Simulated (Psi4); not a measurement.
# C2H7Si (SMILES C[SiH]C): a chain of runs, part 2 of 3

Psi4 1.11. The steps go on from the part before.

## Step 4: The singlet cation: a structure relaxation at B3LYP/def2-SVPD (density fitting) (run 3)

Input file calc.inp:

```
memory 1.6 GB

molecule molecule1 {
  1 1
  C     -1.077203     0.734215    -0.887354
  Si     0.582181     0.680731     0.027356
  C      0.752408    -0.875082     1.096740
  H     -1.188928    -0.144928    -1.545106
  H     -1.158720     1.634508    -1.513866
  H     -1.923074     0.734643    -0.183358
  H      1.711432     0.750653    -0.957261
  H     -0.037330    -0.924045     1.861610
  H      1.723754    -0.900892     1.612015
  H      0.675765    -1.785070     0.477014
  units angstrom
  symmetry c1
}

set {
  basis def2-SVPD
  reference rks
  geom_maxiter 50
}

optimize('b3lyp')
```

On the command line:

```console
$ psi4 -n 1 calc.inp calc.out
```

calc.out:

```text
Psi4 1.11 release

gradient() will perform analytic gradient computation.

   => Loading Basis Set <=

    Name: DEF2-SVPD
    Role: ORBITAL
    Keyword: BASIS

         ---------------------------------------------------------
                                   SCF
                              RKS Reference
                        1 Threads,   1525 MiB Core
         ---------------------------------------------------------

  ==> Geometry <==

    Molecular point group: c1
    Full point group: C1

    Geometry (in Angstrom), charge = 1, multiplicity = 1:

       Center              X                  Y                   Z               Mass
    ------------   -----------------  -----------------  -----------------  -----------------
         C           -1.283726806390     0.451074657474    -0.938632696947    12.000000000000
         SI           0.375657193610     0.397590657474    -0.023922696947    27.976926534650
         C            0.545884193610    -1.158222342526     1.045461303053    12.000000000000
[... 6 lines of this table left out ...]
         H            0.469241193610    -2.068210342526     0.425735303053     1.007825032230

  Running in c1 symmetry.

  Rotational constants: A =      0.62630  B =      0.19496  C =      0.16125 [cm^-1]
  Rotational constants: A =  18776.13399  B =   5844.62099  C =   4834.23404 [MHz]
  Nuclear repulsion =  104.460140751182237

  Charge       = 1
  Multiplicity = 1
  Electrons    = 32
  Nalpha       = 16
  Nbeta        = 16

  ==> Algorithm <==

  SCF Algorithm Type is DF.
  DIIS enabled.
  MOM disabled.
  Fractional occupation disabled.
  Guess Type is SAD.
  Energy threshold   = 1.00e-08
  Density threshold  = 1.00e-08
  Integral threshold = 1.00e-12

  ==> Primary Basis <==

  Basis Set: DEF2-SVPD
    Blend: DEF2-SVPD
    Number of shells: 54
    Number of basis functions: 120
    Number of Cartesian functions: 126
    Spherical Harmonics?: true
    Max angular momentum: 2

  ==> DFT Potential <==

   => LibXC <=

    Version 7.1.2

   => Composite Functional: B3LYP <=

    B3LYP Hyb-GGA Exchange-Correlation Functional

    Deriv               =              1
    GGA                 =           TRUE
    Meta                =          FALSE

    Exchange Hybrid     =           TRUE
    MP2 Hybrid          =          FALSE

   => Exchange Functionals <=

    0.0800   Slater exchange
    0.7200         Becke 88

   => Exact (HF) Exchange <=

    0.2000               HF

   => Correlation Functionals <=

    0.1900   Vosko, Wilk & Nusair (VWN5_RPA)
    0.8100   Lee, Yang & Parr

   => LibXC Density Thresholds  <==

    XC_HYB_GGA_XC_B3LYP:  1.00E-15

   => Molecular Quadrature <=

    Radial Scheme          =       TREUTLER
    Pruning Scheme         =           NONE
    Nuclear Scheme         =       TREUTLER

    Blocking Scheme        =         OCTREE
    BS radius alpha        =              1
    Pruning alpha          =              1
    Radial Points          =             75
    Spherical Points       =            302
    Total Points           =         217054
    Total Blocks           =           1631
    Max Points             =            256
    Max Functions          =            120
    Weights Tolerance      =       1.00E-15

   => Loading Basis Set <=

    Name: (DEF2-SVPD AUX)
    Role: JKFIT
    Keyword: DF_BASIS_SCF

  ==> Integral Setup <==

  DFHelper Memory: AOs need 0.047 GiB; user supplied 0.460 GiB.
  SCF_SUBTYPE=INCORE selected. In-core MEM_DF algorithm will be used.
  Using in-core AOs.

  ==> MemDFJK: Density-Fitted J/K Matrices <==

    J tasked:                   Yes
    K tasked:                   Yes
    wK tasked:                   No
    Memory [MiB]:               471
    Algorithm:                 Core
    Schwarz Cutoff:           1E-12
    Mask sparsity (%):       0.2500
    Fitting Condition:        1E-10

   => Auxiliary Basis Set <=

  Basis Set: (DEF2-SVPD AUX)
    Blend: DEF2-UNIVERSAL-JKFIT
    Number of shells: 130
    Number of basis functions: 404
    Number of Cartesian functions: 473
    Spherical Harmonics?: true
    Max angular momentum: 4

  Cached 100.0% of DFT collocation blocks in 0.657 [GiB].

  Minimum eigenvalue in the overlap matrix is 4.6735748910E-04.
  Reciprocal condition number of the overlap matrix is 5.2334482155E-05.
    Using symmetric orthogonalization.

  ==> Pre-Iterations <==

  SCF Guess: Superposition of Atomic Densities via on-the-fly atomic UHF (no occupation information).

   -------------------------
    Irrep   Nso     Nmo
   -------------------------
     A        120     120
   -------------------------
    Total     120     120
   -------------------------

  ==> Iterations <==

                           Total Energy        Delta E     RMS |[F,P]|

[... 2 lines left out ...]
   @DF-RKS iter   2:  -368.67202637203752    4.13726e-01   9.20324e-03 ADIIS/DIIS
[... 7 lines left out ...]
   @DF-RKS iter  10:  -369.47581345361431   -4.20073e-11   1.49468e-08 DIIS
[... 41 lines left out ...]
    DFT Exchange-Correlation Energy =     -27.4681744075138816
[... 141 lines left out ...]
	                                 ==> Convergence Check <==
[... 150 lines left out ...]
   @DF-RKS iter   2:  -369.49551988605293   -8.35842e-05   3.37359e-04 ADIIS/DIIS
[... 13 lines left out ...]
    Final Occupation by Irrep:
[... 15 lines left out ...]
    Total Energy =                       -369.4964730801091264
[... 116 lines left out ...]
	  Convergence Criteria     1.00e-06 *    3.00e-04 *             o    1.20e-03 *             o
[... 102 lines left out ...]
   @DF-RKS iter   5:  -369.50568619112266   -5.71025e-07   8.69232e-07 DIIS
[... 21 lines left out ...]
    One-Electron Energy =                -711.0118902123521138
[... 21 lines left out ...]
 Dipole Z            :          0.1037248           -0.0995956            0.0041292
[... 202 lines left out ...]
   @DF-RKS iter   0:  -369.50021682927121   -3.69500e+02   8.06089e-04
[... 7 lines left out ...]
   @DF-RKS iter   8:  -369.50838771097909   -9.54969e-12   3.87646e-09 DIIS
[... 21 lines left out ...]
    Empirical Dispersion Energy =           0.0000000000000000
[... 111 lines left out ...]
	Measures of convergence in internal coordinates in au.
[... 118 lines left out ...]
   @DF-RKS iter   3:  -369.50925405890905   -5.21212e-05   1.27625e-05 DIIS
[... 18 lines left out ...]
  @DF-RKS Final Energy:  -369.50925537182223
[... 24 lines left out ...]
 Dipole X            :          1.4181588           -1.3143202            0.1038386
[... 171 lines left out ...]
    Weights Tolerance      =       1.00E-15
[... 44 lines left out ...]
   @DF-RKS iter   6:  -369.50957250930747   -1.25010e-09   2.11887e-08 DIIS
[... 21 lines left out ...]
    DFT Exchange-Correlation Energy =     -27.5011283569757339
[... 110 lines left out ...]
	                                 ==> Convergence Check <==
[... 119 lines left out ...]
   @DF-RKS iter   2:  -369.50964730569893   -1.55344e-05   4.20689e-05 DIIS
[... 18 lines left out ...]
  @DF-RKS Final Energy:  -369.50966492882583
[... 24 lines left out ...]
 Dipole X            :          1.3987227           -1.2984779            0.1002448
[... 171 lines left out ...]
    Weights Tolerance      =       1.00E-15
[... 38 lines left out ...]
   @DF-RKS iter   6:  -369.50970495303784   -4.87717e-10   3.63957e-08 DIIS
[... 21 lines left out ...]
    DFT Exchange-Correlation Energy =     -27.5019752918020615
[... 122 lines left out ...]
    Weights Tolerance      =       1.00E-15
[... 160 lines left out ...]
   @DF-RKS iter   1:  -369.50979110641003   -5.38298e-03   7.15404e-05 DIIS
[... 7 lines left out ...]
  Energy and wave function converged.
[... 21 lines left out ...]
    VV10 Nonlocal Energy =                  0.0000000000000000
[... 115 lines left out ...]
	   Step    Total Energy     Delta E     Max Force     RMS Force      Max Disp      RMS Disp
[... 103 lines left out ...]
   @DF-RKS iter   4:  -369.50986367230053   -1.33008e-07   3.06431e-06 DIIS
[... 21 lines left out ...]
    One-Electron Energy =                -710.1583605045044578
[... 21 lines left out ...]
 Dipole Z            :         -0.7873178            0.6996547           -0.0876631
[... 202 lines left out ...]
   @DF-RKS iter   0:  -369.50681543663330   -3.69507e+02   3.94056e-04
[... 7 lines left out ...]
   @DF-RKS iter   8:  -369.50987201622820   -2.10321e-12   2.06161e-09 DIIS
[... 21 lines left out ...]
    Empirical Dispersion Energy =           0.0000000000000000
[... 111 lines left out ...]
	Measures of convergence in internal coordinates in au.
[... 101 lines left out ...]
   @DF-RKS iter   3:  -369.50987355194894   -1.96902e-06   1.49081e-06 DIIS
[... 21 lines left out ...]
    Nuclear Repulsion Energy =            106.0745483003280327
[... 21 lines left out ...]
 Dipole Y            :          0.3007393           -0.2726447            0.0280946
[... 190 lines left out ...]
                           Total Energy        Delta E     RMS |[F,P]|
[... 8 lines left out ...]
  Energy and wave function converged.
[... 18 lines left out ...]
    Virtual:

      17A     -0.312285    18A     -0.190947    19A     -0.150302
      20A     -0.144827    21A     -0.118312    22A     -0.108129
      23A     -0.090842    24A     -0.088215    25A     -0.063663
[... 31 lines of this table left out ...]
     119A      2.850398   120A      2.863814

    Final Occupation by Irrep:
              A
    DOCC [    16 ]
    NA   [    16 ]
    NB   [    16 ]

  @DF-RKS Final Energy:  -369.50987372406587

   => Energetics <=

    Nuclear Repulsion Energy =            106.0735210864705778
    One-Electron Energy =                -710.1819053638087098
    Two-Electron Energy =                 262.1000882934079641
    DFT Exchange-Correlation Energy =     -27.5015777401356942
    Empirical Dispersion Energy =           0.0000000000000000
    VV10 Nonlocal Energy =                  0.0000000000000000
    Total Energy =                       -369.5098737240658693

Computation Completed

Properties will be evaluated at   0.000000,   0.000000,   0.000000 [a0]

Properties computed using the SCF density matrix

 Multipole Moments:

 ------------------------------------------------------------------------------------
     Multipole            Electronic (a.u.)      Nuclear  (a.u.)        Total (a.u.)
 ------------------------------------------------------------------------------------

 L = 1.  Multiply by 2.5417464519 to convert [e a0] to [Debye]
 Dipole X            :          1.1964075           -1.0774970            0.1189105
 Dipole Y            :          0.2915009           -0.2628866            0.0286143
 Dipole Z            :         -0.8668155            0.7803727           -0.0864427
 Magnitude           :                                                    0.1497692

 ------------------------------------------------------------------------------------

	total time  =          4 seconds =       0.07 minutes

         ------------------------------------------------------------
                                   SCF GRAD
         ------------------------------------------------------------

  ==> Geometry <==

    Molecular point group: c1
    Full point group: C1

    Geometry (in Angstrom), charge = 1, multiplicity = 1:

       Center              X                  Y                   Z               Mass
    ------------   -----------------  -----------------  -----------------  -----------------
         C           -1.282277311638     0.754421093423    -0.787919801971    12.000000000000
         SI           0.327271597409     0.079332277584    -0.237442920658    27.976926534650
         C            0.616442178189    -0.915670939946     1.271121440931    12.000000000000
[... 6 lines of this table left out ...]
         H            1.067834960931    -1.884091255959     0.983229914839     1.007825032230

  Nuclear repulsion =  106.073521086470578

   => Molecular Quadrature <=

    Radial Scheme          =       TREUTLER
    Pruning Scheme         =           NONE
    Nuclear Scheme         =       TREUTLER

    Blocking Scheme        =         OCTREE
    BS radius alpha        =              1
    Pruning alpha          =              1
    Radial Points          =             75
    Spherical Points       =            302
    Total Points           =         216939
    Total Blocks           =           1649
    Max Points             =            256
    Max Functions          =            120
    Weights Tolerance      =       1.00E-15

  -Total Gradient:
     Atom            X                  Y                   Z
    ------   -----------------  -----------------  -----------------
       1        0.000020276029    -0.000024046629     0.000015844037
       2       -0.000002898422     0.000013098663     0.000013291087
       3       -0.000019457369     0.000010904211    -0.000027256315
[... 6 lines of this table left out ...]
      10        0.000011852848    -0.000002757574     0.000003003998

	total time  =          1 seconds =       0.02 minutes

    			-----------------------------------------

    			 OPTKING 3.0: for geometry optimizations

    			        with contributions from

    			-----------------------------------------

	                            ===> Fragment 1 <==

	 Z (Atomic Numbers)          Masses                          Geom
	       6.000000            12.000000         -2.42315294  1.42564925 -1.48895263
	      14.000000            27.976927          0.61845369  0.14991628 -0.44870209
	       6.000000            12.000000          1.16490689 -1.73036730  2.40207140
[... 6 lines of this table left out ...]
	       1.000000             1.007825          2.01791562 -3.56041647  1.85803526

	 - Coordinate -           - BOHR/RAD -       - ANG/DEG -
	 R(1,2)           =         3.458466           1.830141
	 R(1,4)           =         2.091095           1.106560
	 R(1,5)           =         2.091003           1.106511
[... 32 lines of this table left out ...]
	 D(7,2,3,10)      =        -1.001487         -57.380957

	        --- Internal Coordinate Step in ANG or DEG, aJ/ANG or AJ/DEG ---
	-------------------------------------------------------------------------------
	           Coordinate      Previous         Force          Change          New
	           ----------      --------        ------          ------        ------
	               R(1,2)       1.83014        0.00006        0.00003       1.83017
	               R(1,4)       1.10656       -0.00004       -0.00003       1.10653
	               R(1,5)       1.10651       -0.00004       -0.00000       1.10651
[... 32 lines of this table left out ...]
	          D(7,2,3,10)     -57.38096       -0.00000        0.02264     -57.35832
	-------------------------------------------------------------------------------

	                                 ==> Convergence Check <==

	Measures of convergence in internal coordinates in au.

	Criteria marked as inactive (o), active & met (*), and active & unmet ( ).

	----------------------------------------------------------------------------------------------
	   Step    Total Energy     Delta E     Max Force     RMS Force      Max Disp      RMS Disp
	----------------------------------------------------------------------------------------------
	  Convergence Criteria     1.00e-06 *    3.00e-04 *             o    1.20e-03 *             o
	----------------------------------------------------------------------------------------------
	    15    -369.50987372   -1.49e-07 *    1.94e-05 *    7.25e-06 o    1.28e-03      5.04e-04 o  ~
	----------------------------------------------------------------------------------------------

Next Geometry in Ang
	Fragment 1 (Ang)

	    C  -1.2821761343   0.7543544841  -0.7878841130
	   Si   0.3274514862   0.0789471473  -0.2379211779
	    C   0.6164087665  -0.9156191764   1.2710111963
[... 6 lines of this table left out ...]
	    H   1.0682060082  -1.8840096080   0.9837631877

    Final optimized geometry and variables:
    Molecular point group: c1
    Full point group: C1

    Geometry (in Angstrom), charge = 1, multiplicity = 1:

    C           -1.282277311638     0.754421093423    -0.787919801971
    SI           0.327271597409     0.079332277584    -0.237442920658
    C            0.616442178189    -0.915670939946     1.271121440931
[... 6 lines of this table left out ...]
    H            1.067834960931    -1.884091255959     0.983229914839

    Psi4 run time: 0:01:43.29

[set-up sections that repeat, and orbital energies of the middle runs, are left out above]
```

Standard output:

```text
Optimizer: Optimization complete!
```

Wall time 1.7 min (1 thread of Intel Xeon 6975P-C (Granite Rapids), shared host); peak memory 0.99 GiB.

The path in brief:

| step | energy from the first frame kept (eV) | largest force (eV/Å) |
| --- | --- | --- |
| 0 | 0.0000 | 4.3363 |
| 1 | -0.5622 | 2.5000 |
| 2 | -0.8129 | 0.9803 |
| 3 | -0.8864 | 0.3610 |
| 4 | -0.9100 | 0.1482 |
| 5 | -0.9186 | 0.0917 |
| 6 | -0.9211 | 0.0362 |
| 7 | -0.9222 | 0.0363 |
| 8 | -0.9238 | 0.0448 |
| 9 | -0.9255 | 0.0412 |
| 10 | -0.9261 | 0.0268 |
| 11 | -0.9266 | 0.0265 |
| 12 | -0.9268 | 0.0125 |
| 13 | -0.9268 | 0.0060 |
| 14 | -0.9268 | 0.0018 |

After the run. Bond lengths: C1–Si2 1.830 Å, Si2–C3 1.830 Å, C1–H4 1.107 Å, C1–H5 1.107 Å, C1–H6 1.098 Å, Si2–H7 1.480 Å, C3–H8 1.098 Å, C3–H9 1.107 Å, C3–H10 1.107 Å. Some angles: C1–Si2–C3 126.0°, C1–Si2–H7 117.0°, C3–Si2–H7 117.0°, Si2–C1–H4 109.0°, Si2–C1–H5 109.0°, Si2–C1–H6 113.8°, Si2–C3–H8 113.8°, Si2–C3–H9 109.0°, Si2–C3–H10 109.0°, H4–C1–H5 105.4°.

## Step 5: The singlet anion: a single-point energy at B3LYP/def2-SVPD (density fitting) (run 4)

Input file input.dat:

```
memory 1.6 GB

molecule {
  -1 1
  C     -1.077203     0.734215    -0.887354
  Si     0.582181     0.680731     0.027356
  C      0.752408    -0.875082     1.096740
  H     -1.188928    -0.144928    -1.545106
  H     -1.158720     1.634508    -1.513866
  H     -1.923074     0.734643    -0.183358
  H      1.711432     0.750653    -0.957261
  H     -0.037330    -0.924045     1.861610
  H      1.723754    -0.900892     1.612015
  H      0.675765    -1.785070     0.477014
  symmetry c1
}

set basis def2-SVPD
set reference rks

E, wfn = energy("b3lyp", return_wfn=True)
print_variables()
```

On the command line:

```console
$ psi4 input.dat output.dat -n 1
```

output.dat (excerpt; [...] marks lines left out):

```text
[...]
  Running in c1 symmetry.
[...]
  Nuclear repulsion =  104.460140751182237
[...]
  Multiplicity = 1
[...]
  Nalpha       = 17
  Nbeta        = 17
[...]
    Number of basis functions: 120
[...]
   @DF-RKS iter   1:  -369.21319188746935   -1.05886e-01   8.07555e-03 ADIIS/DIIS
[...]
   @DF-RKS iter   8:  -369.76640951991055   -9.12275e-08   7.35132e-07 DIIS
[...]
  @DF-RKS Final Energy:  -369.76640951991055
   => Energetics <=
    Nuclear Repulsion Energy =            104.4601407511822373
    One-Electron Energy =                -721.7916269945856129
    Two-Electron Energy =                 275.4503961694821896
    DFT Exchange-Correlation Energy =     -27.8853194459894382
    Empirical Dispersion Energy =           0.0000000000000000
    VV10 Nonlocal Energy =                  0.0000000000000000
    Total Energy =                       -369.7664095199105532
[...]
```

Run time: 7.5 s. Hardware: 1 thread of Intel Xeon 6975P-C (Granite Rapids), shared host; peak memory 0.93 GiB.

(Continued in part 3 of 3.)
